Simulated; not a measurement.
The input, for the program:

```yaml
crystal:
  periodic: [false, false, false]
  atoms:
    - {symbol: B, position_ang: [0.000000, 0.000000, 0.950764]}
    - {symbol: O, position_ang: [0.000000, 0.000000, -3.074236]}
    - {symbol: H, position_ang: [0.000000, 0.000000, 2.123471]}
basis:
  gaussian: {orbitals: 6-31G}
magnetization: {spin_polarized: false}
correlation: {method: ccsdt_q, electrons: outside_noble_gas}
```

```sh
$ dft run in.yaml --threads 1 --pin off --events-out ev --progress --plain --max-ram 2393MiB
```

Log:

```
362 factors; integrals over basis functions are off by at most 9.9e-8 eV
mean field evaluation 1: about -2677.5238 eV, gradient 6.9e1 eV
mean field evaluation 2: about -2677.5229 eV, gradient 6.9e1 eV
mean field evaluation 4: about -2697.7646 eV, gradient 4.4e1 eV
mean field evaluation 8: about -2714.7463 eV, gradient 1.9e0 eV
mean field evaluation 16: about -2677.5238 eV, gradient 6.9e1 eV
mean field evaluation 32: about -2714.6778 eV, gradient 3.2e-5 eV
mean field evaluation 64: about -2714.6778 eV, gradient 3.2e-5 eV
mean field evaluation 96: about -2708.7883 eV, gradient 1.8e1 eV
mean field evaluation 128: about -2714.6778 eV, gradient 1.6e-3 eV
mean field evaluation 160: about -2708.4392 eV, gradient 1.2e0 eV
...
mean field -2714.75873496 eV, -99.7655433803 hartree, gradient 1.8e-6 eV, S^2 0.000000; 7 other end points of the search recorded, 0 dependent functions left out; unrestricted orbitals would lower it
...
determinant -2714.75873496 eV, -99.7655433803 hartree, with singles and doubles -2718.72632004 eV, -99.9113494426 hartree
determinant -2714.67783051 eV, -99.7625701967 hartree, with singles and doubles -2718.71858802 eV, -99.9110652962 hartree
determinant -2714.75873496 eV, -99.7655433803 hartree, with singles and doubles -2718.88781605 eV, -99.9172843116 hartree
determinant -2714.67783051 eV, -99.7625701967 hartree, with singles and doubles -2718.84295958 eV, -99.9156358666 hartree
unrestricted determinant -2717.11650261 eV, -99.8521897433 hartree, S^2 1.4815
2 core orbitals not correlated: weight in the atoms' cores, before any rotation towards them, 1.000 or more for the frozen orbitals, at most 0.000 for the correlated occupied ones
reference -2714.75873496 eV, -99.7655433803 hartree; 5, 5 occupied and 13, 13 virtual orbitals, 362 factors
second order -2.82277791 eV of doubles, -0.00000000 eV of singles
...
cycle  13  -4.33998948 eV  change   -1.8e-6 eV  update   3.8e-5
cycle  14  -4.33999070 eV  change   -1.2e-6 eV  update   5.3e-6
cycle  15  -4.33999214 eV  change   -1.4e-6 eV  update   5.3e-6
cycle  16  -4.33999301 eV  change   -8.7e-7 eV  update   5.1e-6
cycle  17  -4.33999344 eV  change   -4.3e-7 eV  update   3.9e-6
cycle  18  -4.33999362 eV  change   -1.8e-7 eV  update   1.6e-7
cycle  19  -4.33999372 eV  change   -1.0e-7 eV  update   2.9e-6
cycle  20  -4.33999381 eV  change   -9.6e-8 eV  update   3.1e-6
cycle  21  -4.33999384 eV  change   -2.5e-8 eV  update   2.1e-6
cycle  22  -4.33999382 eV  change    2.4e-8 eV  update   6.5e-7
perturbative correction -0.02699725 eV, -0.0009921307 hartree
WARN: in the space of 8 natural orbitals, full CI finds another state of this spin 1.076 eV below this run's state, or below the method's energy where it doesn't find this run's state
Total energy: -2719.12572603 eV, -99.9260273420 hartree
```

The program found a lower state of this spin, so this energy isn't the lowest state's.

Ran on 1 thread of Intel Xeon Platinum 8375C, shared host: 2.9 s wall, 0.18 GiB peak host memory.
